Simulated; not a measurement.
**B20 (FeSi-type) RuSi**

Method: PBE (plane waves, PAW).

Run with plane-wave cutoff 520 eV, 8×8×8 k mesh, no spin polarisation, scalar-relativistic PAW data made under PBE.

Cell (relaxed at this level):

```cif
data_Ru4Si4
_chemical_formula_sum 'Si4 Ru4'
_space_group_name_H-M_alt 'P 1'
_space_group_IT_number 1
_cell_length_a 4.73574
_cell_length_b 4.73574
_cell_length_c 4.73574
_cell_angle_alpha 90.000
_cell_angle_beta 90.000
_cell_angle_gamma 90.000
loop_
_space_group_symop_operation_xyz
  'x, y, z'
loop_
_atom_site_label
_atom_site_type_symbol
_atom_site_fract_x
_atom_site_fract_y
_atom_site_fract_z
_atom_site_occupancy
Si1 Si 0.16244 0.33756 0.66244 1
Si2 Si 0.66244 0.16244 0.33756 1
Si3 Si 0.83756 0.83756 0.83756 1
Si4 Si 0.33756 0.66244 0.16244 1
Ru1 Ru 0.87078 0.62922 0.37078 1
Ru2 Ru 0.37078 0.87078 0.62922 1
Ru3 Ru 0.12922 0.12922 0.12922 1
Ru4 Ru 0.62922 0.37078 0.87078 1
```

```
Item                                             Value
---------------------------------------------  -------
elastic constant C11                           294 GPa
elastic constant C12                           163 GPa
elastic constant C44                           136 GPa
Voigt–Reuss–Hill bulk modulus                  207 GPa
Voigt–Reuss–Hill shear modulus (Hill average)  101 GPa
Young modulus                                  262 GPa
Poisson ratio                                    0.289
```

Elastic constants are with the ions relaxed.

The result took around 50 core-minutes (rough).
